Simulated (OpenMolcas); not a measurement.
# One shape, several levels: C2H6S2 (1,2-ethanedithiol)

Wanted: a comparison of 6 runs (B3LYP/6-31G*, BHLYP/cc-pVDZ, PBE/cc-pVDZ, SVWN5/cc-pVDZ, r2SCAN/cc-pVDZ, MP2/cc-pVDZ) of C2H6S2 (1,2-ethanedithiol). 

Program for the calculation: OpenMolcas 26.06.

1 further run of the same task is left out (set aside as unsound or not needed).

### Step 1. The structure to begin with

C2H6S2 has 10 atoms, charge 0, and is taken as a singlet. As SMILES, `SCCS`. Geometry: relaxed at PBE0-D4/def2-TZVP. This is a higher conformer, about 10 kJ/mol above the lowest found by a separate search.

Bond lengths: S1–C2 1.819 Å, C2–C3 1.514 Å, C3–S4 1.810 Å, S1–H5 1.342 Å, C2–H6 1.092 Å, C2–H7 1.093 Å, C3–H8 1.092 Å, C3–H9 1.092 Å, S4–H10 1.343 Å. Some angles: S1–C2–C3 110.7°, C2–C3–S4 114.4°, S1–C2–H6 108.8°, S1–C2–H7 109.6°, C3–C2–H6 109.2°, C3–C2–H7 110.3°, C2–S1–H5 95.6°, C2–C3–H8 110.2°, C2–C3–H9 110.1°, S4–C3–H8 104.5°.

### Step 2. Energy and forces at B3LYP/6-31G(d) (Cartesian functions) (run 1)

geom.xyz

```xyz
10

S     -1.358380     0.439560    -1.287320
C     -0.269010     0.629000     0.156960
C      0.304070    -0.708350     0.574850
S      1.193920    -1.583080    -0.735920
H     -2.158550     1.474230    -0.985360
H     -0.849690     1.044060     0.983190
H      0.536230     1.328480    -0.079790
H     -0.500020    -1.390110     0.860310
H      0.958460    -0.582070     1.440130
H      2.142980    -0.651680    -0.927040
```

calc.input

```
&gateway
  baslib = $CurrDir
  coord = geom.xyz
  basis = 6-31Gs
  group = NoSym

&seward
  gridinput
  Grid=UltraFine
  End of Grid

&scf
  ksdft = B3LYP
  thresholds = 1e-10 1e-07 1e-07 1e-05
  prorbitals = 0

&alaska
```

The basis set 6-31G* is read from a file made from the Basis Set Exchange's data (not shown).

Run with:

```bash
$ export MOLCAS_MEM=1860
$ pymolcas calc.input > calc.log
```

Standard output:

```text
--- Start Module: gateway ---
[...]
--- Stop Module: gateway /rc=_RC_ALL_IS_WELL_ ---
[...]
      Basis functions           80
[...]
--- Start Module: scf ---
[...]
       Convergence after  13 Iterations
[...]
::    Total KS-DFT energy                            -876.1916470406
[...]
      Total spin, S                                     0.0000000000
[...]
      Total electronic charge=   50.000000
      Total            charge=   -0.000000
[...]
      Dipole Moment (debye):
      Origin of the operator (angstrom)=   -0.0501   -0.3860   -0.5809
                   X=  3.2308E-01               Y=  2.0051E+00               Z=  2.2983E+00           Total=  3.0670E+00
      Quadrupole Moment (debye*angstrom):
[...]
 *              Molecular gradients               *
 **************************************************
  Irreducible representation: a
 ------------------------------------------------------------------------------------------
                              X                       Y                       Z
 ------------------------------------------------------------------------------------------
  S1                5.93617532648416E-03    3.13046385181237E-03    1.06950173937523E-02
  C2               -1.99018780089633E-03   -4.83297294273388E-03   -4.76193644718670E-03
  C3                1.70109560310469E-03    9.37394037442085E-04   -7.42406129154016E-03
  S4               -4.17134011908438E-03    9.72787003086317E-03    7.30586248718268E-03
  H5                2.79106623077352E-03   -3.57222637646393E-03   -7.68254344771457E-04
  H6                1.65219273681405E-04   -1.11094274518986E-03   -2.15213750619991E-03
  H7               -1.56515904307630E-03   -1.63329438933602E-03   -5.18682169282081E-04
  H8                1.10689372322437E-03    6.45741304002190E-04   -1.06701625859196E-03
[...]
```

Run time: 65 s. Hardware: 1 thread of Arm Neoverse N1, shared host; peak memory 0.45 GiB.

### Step 3. Energy and forces at BHLYP/cc-pVDZ (run 2)

mol.xyz

```xyz
10

S     -1.358380     0.439560    -1.287320
C     -0.269010     0.629000     0.156960
C      0.304070    -0.708350     0.574850
S      1.193920    -1.583080    -0.735920
H     -2.158550     1.474230    -0.985360
H     -0.849690     1.044060     0.983190
H      0.536230     1.328480    -0.079790
H     -0.500020    -1.390110     0.860310
H      0.958460    -0.582070     1.440130
H      2.142980    -0.651680    -0.927040
```

mol.input

```
* C2H6S2 Kohn-Sham DFT
&gateway
baslib=$CurrDir
coord=mol.xyz
basis=cc-pVDZ
group=NoSym
&seward
gridinput
Grid=UltraFine
End of Grid
&scf
ksdft=HYB_GGA_XC_BHANDHLYP
thresholds=1e-10 1e-07 1e-07 1e-05
prorbitals=1 2
&alaska
```

The basis set cc-pVDZ is read from a file made from the Basis Set Exchange's data (not shown).

Run with:

```bash
$ export MOLCAS_MEM=1860
$ pymolcas mol.input > mol.log
```

Standard output:

```text
--- Start Module: gateway ---
[...]
--- Stop Module: gateway /rc=_RC_ALL_IS_WELL_ ---
[...]
      Basis functions           94
[...]
--- Start Module: scf ---
[...]
       Convergence after  13 Iterations
[...]
::    Total KS-DFT energy                            -876.1442326693
[...]
      Total spin, S                                     0.0000000000
[...]
      Total electronic charge=   50.000000
      Total            charge=   -0.000000
[...]
      Dipole Moment (debye):
      Origin of the operator (angstrom)=   -0.0501   -0.3860   -0.5809
                   X=  2.7497E-01               Y=  1.8397E+00               Z=  2.0941E+00           Total=  2.8009E+00
      Quadrupole Moment (debye*angstrom):
[...]
 *              Molecular gradients               *
 **************************************************
  Irreducible representation: a
 ------------------------------------------------------------------------------------------
                              X                       Y                       Z
 ------------------------------------------------------------------------------------------
  S1                3.56978871915814E-03    2.08720194476875E-04    4.54689309102108E-03
  C2               -2.02248262602178E-03   -2.47155423114265E-05   -2.87782910263612E-03
  C3                1.77922401533671E-03   -9.58580843171686E-04   -3.89281871971559E-03
  S4               -2.65308505955275E-03    4.19458642527637E-03    3.17447566205953E-03
  H5                1.42587162419794E-03   -1.46623446761662E-03    2.33340463871468E-04
  H6               -1.42643690246302E-04   -3.66662390290262E-04   -5.92454217228422E-04
  H7               -3.82494564701741E-04   -7.27314128540879E-04   -1.65616100534005E-04
  H8                2.81505199061893E-04    1.22614276536925E-04   -4.47659507330389E-04
[...]
```

Run time: 89 s. Hardware: 1 thread of Arm Neoverse N1, shared host; peak memory 0.52 GiB.

Runs 3 to 5 aren't shown in full; the table further down has their settings and results.

### Step 4. The energy at MP2/cc-pVDZ (run 6)

input.xyz

```xyz
10

S     -1.358380     0.439560    -1.287320
C     -0.269010     0.629000     0.156960
C      0.304070    -0.708350     0.574850
S      1.193920    -1.583080    -0.735920
H     -2.158550     1.474230    -0.985360
H     -0.849690     1.044060     0.983190
H      0.536230     1.328480    -0.079790
H     -0.500020    -1.390110     0.860310
H      0.958460    -0.582070     1.440130
H      2.142980    -0.651680    -0.927040
```

run.input

```
* C2H6S2 MP2
>>> EXPORT MOLCAS_PRINT=2

&GATEWAY
 BasLib
 $CurrDir
 Coord
 input.xyz
 Basis
 cc-pVDZ
 Group
 NoSym

&SEWARD

&SCF
 Thresholds
 1e-10 1e-07 1e-07 1e-05
 PrOrbitals
 1 2

&MBPT2
 Frozen
 12
```

The basis set cc-pVDZ is read from a file made from the Basis Set Exchange's data (not shown).

Run with:

```bash
$ export MOLCAS_MEM=1860
$ pymolcas run.input > run.log
```

Standard output:

```text
--- Start Module: gateway ---
[...]
--- Stop Module: gateway /rc=_RC_ALL_IS_WELL_ ---
[...]
      Basis functions           94
[...]
--- Start Module: scf ---
[...]
       Convergence after  12 Iterations
[...]
::    Total SCF energy                               -874.2884738873
[...]
      Total spin, S                                     0.0000000000
[...]
      Total electronic charge=   50.000000
      Total            charge=   -0.000000
[...]
      Dipole Moment (debye):
      Origin of the operator (angstrom)=   -0.0501   -0.3860   -0.5809
                   X=  2.6406E-01               Y=  1.9652E+00               Z=  2.2321E+00           Total=  2.9856E+00
      Quadrupole Moment (debye*angstrom):
[...]
--- Stop Module: scf /rc=_RC_ALL_IS_WELL_ ---
[...]
--- Start Module: mbpt2 ---
[...]
WARNING!
Default frozen orbitals as non valence orbitals is overwritten by user input.
Default values:  12
[...]
       Reference weight ( Cref**2 )         =        0.82143
::    Total MBPT2 energy                             -874.8479140012
[...]
      Total MBPT2 calculations                           0.50      0.57
--- Stop Module: mbpt2 /rc=_RC_ALL_IS_WELL_ ---
[...]
```

Wall time 12 s (1 thread of Arm Neoverse N1, shared host); peak memory 0.52 GiB.

### Step 5. All runs side by side

| run | level | Cartesian functions | task | energy (Eh) | dipole moment (D) of the reference | HOMO energy (eV) | LUMO energy (eV) | wall time |
| --- | --- | --- | --- | --- | --- | --- | --- | --- |
| 1 | B3LYP/6-31G* (Cartesian functions) | yes | gradient | -876.191647 | 3.07 | -6.36 | 0.45 | 65 s |
| 2 | BHLYP/cc-pVDZ | no | gradient | -876.144233 | 2.80 | -7.70 | 1.53 | 89 s |
| 3 | PBE/cc-pVDZ | no | gradient | -875.741989 | 2.69 | -5.29 | -0.34 | 93 s |
| 4 | SVWN5/cc-pVDZ | no | gradient | -872.699545 | 2.77 | -5.36 | -0.50 | 63 s |
| 5 | r2SCAN/cc-pVDZ | no | gradient | -876.098289 | 2.87 | -5.61 | -0.05 | 2.2 min |
| 6 | MP2/cc-pVDZ | no | energy | -874.847914 | 2.99 | -9.52 | 3.94 | 12 s |

### Step 6. Results

```
                                           quantity          value
                                run 6: total energy  -874.84791 Eh
          run 6: dipole moment (mean-field density)         2.99 D
         run 6: HOMO energy (Hartree–Fock orbitals)       -9.52 eV
         run 6: LUMO energy (Hartree–Fock orbitals)        3.94 eV
       run 6: HOMO–LUMO gap (Hartree–Fock orbitals)       13.46 eV
run 6: correlation energy (12 core orbitals frozen)     -559.4 mEh
```

**Reading.** Over runs 1, 2, 3, 4, 5 the dipole moment (its size) runs from 2.69 D (PBE/cc-pVDZ) to 3.07 D (B3LYP/6-31G*). The two ends differ in method and basis. Over runs 1, 2, 3, 4, 5 the HOMO–LUMO gap runs from 4.86 eV (SVWN5/cc-pVDZ) to 9.24 eV (BHLYP/cc-pVDZ). Totals of different functionals can't be ranked against each other. All runs together took 7.6 min, the longest 2.2 min.
